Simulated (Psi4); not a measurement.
# A workflow on FNO2 (nitryl fluoride)

Wanted: a geometry optimisation (B3LYP-D4/6-311G**), then vibrational wavenumbers of FNO2 (nitryl fluoride). The job is set up through an ASE script.

Program for the calculation: Psi4 1.11.

### Step 1. The molecule

FNO2 has 4 atoms, charge 0, and is taken as a singlet. SMILES: `O=[N+]([O-])F`. The coordinates come from a GFN2-xTB relaxation. The run starts from this shape.

Bond lengths: O1–N2 1.145 Å, N2–O3 1.145 Å. Angles: O1–N2–O3 140.2°. A long contact: N2–F4 1.545 Å.

### Step 2. A geometry optimisation at B3LYP-D4/6-311G(d,p) (density fitting) (run 1)

File fno2.xyz:

```xyz
4
FNO2
O      0.188740     0.465950     1.115660
N      0.109710    -0.098240     0.122020
O      0.475520    -1.064170    -0.373030
F     -0.773970     0.696460    -0.864650
```

File run_ase.py:

```python
import numpy as np
from ase.calculators.psi4 import Psi4
from ase.io import read
from ase.optimize import LBFGS

a = read('fno2.xyz')
calc = Psi4(atoms=a, method='b3lyp-d4', basis='6-311G**', memory='1600MB', num_threads=1, charge=0, multiplicity=1, label='psi4-calc')
a.calc = calc

opt = LBFGS(a)
done = opt.run(fmax=0.02, steps=60)
print('converged:', done)
for s, p in zip(a.symbols, a.positions):
    print(f'{s:2s} {p[0]:12.6f} {p[1]:12.6f} {p[2]:12.6f}')
```

Run with:

```bash
$ python run_ase.py
```

psi4-calc.dat:

```text
gradient() will perform analytic gradient computation.

   => Loading Basis Set <=

    Name: 6-311G**
    Role: ORBITAL
    Keyword: BASIS

   => B3LYP-D4(BJ,EEQ)ATM: Empirical Dispersion <=

        a1 =       0.408680
        a2 =       4.538071
       alp =      16.000000
        s6 =       1.000000
        s8 =       2.029294
        s9 =       1.000000
        ga =       3.000000
        gc =       2.000000
        wf =       6.000000

         ---------------------------------------------------------
                                   SCF
                              RKS Reference
                        1 Threads,   1525 MiB Core
         ---------------------------------------------------------

  ==> Geometry <==

    Molecular point group: c1
    Full point group: C1

    Geometry (in Angstrom), charge = 0, multiplicity = 1:

[... 90 lines left out ...]
    Weights Tolerance      =       1.00E-15
[... 57 lines left out ...]
   @DF-RKS iter   1:  -304.79883765839026    3.36182e-03   1.06033e-02 ADIIS/DIIS
[... 2 lines left out ...]
   @DF-RKS iter   4:  -304.97273567453283   -3.71795e-03   1.51870e-03 ADIIS/DIIS
[... 2 lines left out ...]
   @DF-RKS iter   7:  -304.97652327018659   -1.51177e-06   1.40779e-06 DIIS
[... 2 lines left out ...]
   @DF-RKS iter  10:  -304.97652328274251   -2.26026e-09   3.54036e-08 DIIS
[... 2 lines left out ...]
  Energy and wave function converged.
[... 36 lines left out ...]
    Nuclear Repulsion Energy =            122.9287688506909859
[... 2 lines left out ...]
    DFT Exchange-Correlation Energy =     -27.8672538910792653
[... 2 lines left out ...]
    Total Energy =                       -304.9765232827462000
[... 16 lines left out ...]
 Dipole Z            :         -0.6383758            0.7649139            0.1265381
[... 57 lines left out ...]
  ==> DFT Potential <==

   => LibXC <=

    Version 7.1.2

   => Composite Functional: B3LYP-D4BJEEQATM <=

    B3LYP-d4bjeeqatm Hyb-GGA Exchange-Correlation Functional

    Deriv               =              1
    GGA                 =           TRUE
    Meta                =          FALSE

    Exchange Hybrid     =           TRUE
    MP2 Hybrid          =          FALSE

   => Exchange Functionals <=

    0.0800   Slater exchange
    0.7200         Becke 88

   => Exact (HF) Exchange <=

    0.2000               HF

   => Correlation Functionals <=

    0.1900   Vosko, Wilk & Nusair (VWN5_RPA)
    0.8100   Lee, Yang & Parr

   => LibXC Density Thresholds  <==

    XC_HYB_GGA_XC_B3LYP:  1.00E-15

   => Molecular Quadrature <=

    Radial Scheme          =       TREUTLER
    Pruning Scheme         =           NONE
    Nuclear Scheme         =       TREUTLER

    Blocking Scheme        =         OCTREE
    BS radius alpha        =              1
    Pruning alpha          =              1
    Radial Points          =             75
    Spherical Points       =            302
    Total Points           =          85150
    Total Blocks           =            693
    Max Points             =            256
    Max Functions          =             72
    Weights Tolerance      =       1.00E-15

  -Total Gradient:
     Atom            X                  Y                   Z
    ------   -----------------  -----------------  -----------------
       1        0.000003705859     0.000004756748     0.000013515561
       2       -0.000007615565     0.000008843795    -0.000000105951
       3        0.000009915799    -0.000019701995    -0.000006383310
       4        0.000008021602    -0.000006531693     0.000008650041

	total time  =          1 seconds =       0.02 minutes
```

The script printed:

```text
Step     Time          Energy          fmax
LBFGS:    0 18:12:08    -8298.719037        2.954986
LBFGS:    1 18:12:13    -8298.787189        1.874786
LBFGS:    2 18:12:18    -8298.829168        0.364099
LBFGS:    3 18:12:22    -8298.832928        0.170946
LBFGS:    4 18:12:27    -8298.833692        0.067819
LBFGS:    5 18:12:32    -8298.833859        0.035489
LBFGS:    6 18:12:37    -8298.833895        0.030964
LBFGS:    7 18:12:42    -8298.833896        0.038855
LBFGS:    8 18:12:48    -8298.833903        0.001181
converged: True
O      0.192536     0.471132     1.131647
N      0.084254    -0.075827     0.094154
O      0.483008    -1.079082    -0.376770
F     -0.759901     0.683869    -0.849146
```

Run time: 50 s. Hardware: 1 thread of AMD EPYC 7R43 (Zen 3), shared host; peak memory 0.47 GiB.

Step by step:

```tsv
step	energy from the first frame kept (eV)	largest force (eV/Å)
0	0.0000	2.9550
1	-0.0682	1.8748
2	-0.1101	0.3641
3	-0.1139	0.1709
4	-0.1147	0.0678
5	-0.1148	0.0355
6	-0.1149	0.0310
7	-0.1149	0.0389
8	-0.1149	0.0012
```

After the run. Bond lengths: O1–N2 1.178 Å, N2–O3 1.178 Å, N2–F4 1.476 Å. Angles: O1–N2–O3 135.8°, O1–N2–F4 112.1°, O3–N2–F4 112.1°.

### Step 3. Vibrational wavenumbers at B3LYP-D4/6-311G(d,p) (density fitting) (run 2)

File fno2.xyz:

```xyz
4
FNO2
O      0.191131     0.472378     1.130105
N      0.082849    -0.074581     0.092612
O      0.481603    -1.077836    -0.378313
F     -0.761306     0.685115    -0.850688
```

File fno2_ase.py:

```python
import numpy as np
from ase.calculators.psi4 import Psi4
from ase.io import read
from ase.vibrations import Vibrations

a = read('fno2.xyz')
calc = Psi4(atoms=a, method='b3lyp-d4', basis='6-311G**', memory='1600MB', num_threads=1, charge=0, multiplicity=1, label='psi4-calc', reference='rks')
a.calc = calc

vib = Vibrations(a, delta=0.02)
vib.run()
vib.summary()
```

Run with:

```bash
$ python fno2_ase.py
```

psi4-calc.dat:

```text
gradient() will perform analytic gradient computation.

   => Loading Basis Set <=

    Name: 6-311G**
    Role: ORBITAL
    Keyword: BASIS

   => B3LYP-D4(BJ,EEQ)ATM: Empirical Dispersion <=

        a1 =       0.408680
        a2 =       4.538071
       alp =      16.000000
        s6 =       1.000000
        s8 =       2.029294
        s9 =       1.000000
        ga =       3.000000
        gc =       2.000000
        wf =       6.000000

         ---------------------------------------------------------
                                   SCF
                              RKS Reference
                        1 Threads,   1525 MiB Core
         ---------------------------------------------------------

  ==> Geometry <==

    Molecular point group: c1
    Full point group: C1

    Geometry (in Angstrom), charge = 0, multiplicity = 1:

[... 90 lines left out ...]
    Weights Tolerance      =       1.00E-15
[... 57 lines left out ...]
   @DF-RKS iter   1:  -304.79776779393910    1.87480e-02   1.06330e-02 DIIS/ADIIS
[... 2 lines left out ...]
   @DF-RKS iter   4:  -304.97266781024331   -4.22127e-03   1.51796e-03 DIIS/ADIIS
[... 2 lines left out ...]
   @DF-RKS iter   7:  -304.97643011833338   -1.02439e-05   5.12061e-05 DIIS
[... 2 lines left out ...]
   @DF-RKS iter  10:  -304.97643517148418   -4.93458e-10   3.12708e-08 DIIS
[... 2 lines left out ...]
  Energy and wave function converged.
[... 36 lines left out ...]
    Nuclear Repulsion Energy =            123.2986997079278808
[... 2 lines left out ...]
    DFT Exchange-Correlation Energy =     -27.8716867621764059
[... 2 lines left out ...]
    Total Energy =                       -304.9764351714871964
[... 16 lines left out ...]
 Dipole Z            :         -0.6489818            0.7515225            0.1025407
[... 57 lines left out ...]
  ==> DFT Potential <==

   => LibXC <=

    Version 7.1.2

   => Composite Functional: B3LYP-D4BJEEQATM <=

    B3LYP-d4bjeeqatm Hyb-GGA Exchange-Correlation Functional

    Deriv               =              1
    GGA                 =           TRUE
    Meta                =          FALSE

    Exchange Hybrid     =           TRUE
    MP2 Hybrid          =          FALSE

   => Exchange Functionals <=

    0.0800   Slater exchange
    0.7200         Becke 88

   => Exact (HF) Exchange <=

    0.2000               HF

   => Correlation Functionals <=

    0.1900   Vosko, Wilk & Nusair (VWN5_RPA)
    0.8100   Lee, Yang & Parr

   => LibXC Density Thresholds  <==

    XC_HYB_GGA_XC_B3LYP:  1.00E-15

   => Molecular Quadrature <=

    Radial Scheme          =       TREUTLER
    Pruning Scheme         =           NONE
    Nuclear Scheme         =       TREUTLER

    Blocking Scheme        =         OCTREE
    BS radius alpha        =              1
    Pruning alpha          =              1
    Radial Points          =             75
    Spherical Points       =            302
    Total Points           =          85119
    Total Blocks           =            690
    Max Points             =            256
    Max Functions          =             72
    Weights Tolerance      =       1.00E-15

  -Total Gradient:
     Atom            X                  Y                   Z
    ------   -----------------  -----------------  -----------------
       1       -0.001793083453     0.000668527692    -0.002517966546
       2       -0.000117320990    -0.000274410759    -0.002718282334
       3       -0.000353550569     0.000561715913     0.000738931652
       4        0.002269402881    -0.000946963179     0.004520806943

	total time  =          0 seconds =       0.00 minutes
```

The script printed:

```text
---------------------
  #    meV     cm^-1
---------------------
  0    2.8i     22.9i
  1    1.7i     13.9i
  2    1.3i     10.5i
  3    0.8i      6.7i
  4    1.0       8.3
  5    1.7      13.6
  6   70.2     566.0
  7   72.7     586.0
  8   93.9     757.0
  9  106.0     854.7
 10  171.3    1381.7
 11  233.4    1882.8
---------------------
Zero-point energy: 0.375 eV
```

Run time: 1.9 min. Hardware: 1 thread of AMD EPYC 7R43 (Zen 3), shared host; peak memory 0.68 GiB.

### Step 4. What came out

```
                                         quantity          value
run 1, B3LYP-D4/6-311G**: total energy at the end  -304.97652 Eh
          run 1, B3LYP-D4/6-311G**: dipole moment         0.50 D
            run 1, B3LYP-D4/6-311G**: HOMO energy      -10.07 eV
            run 1, B3LYP-D4/6-311G**: LUMO energy       -2.95 eV
          run 1, B3LYP-D4/6-311G**: HOMO–LUMO gap        7.12 eV
      run 1, B3LYP-D4/6-311G**: dispersion energy   -6.66 kJ/mol
```

The optimisation (run 1, B3LYP-D4/6-311G**) took 8 steps and changed the energy by -0.115 eV.
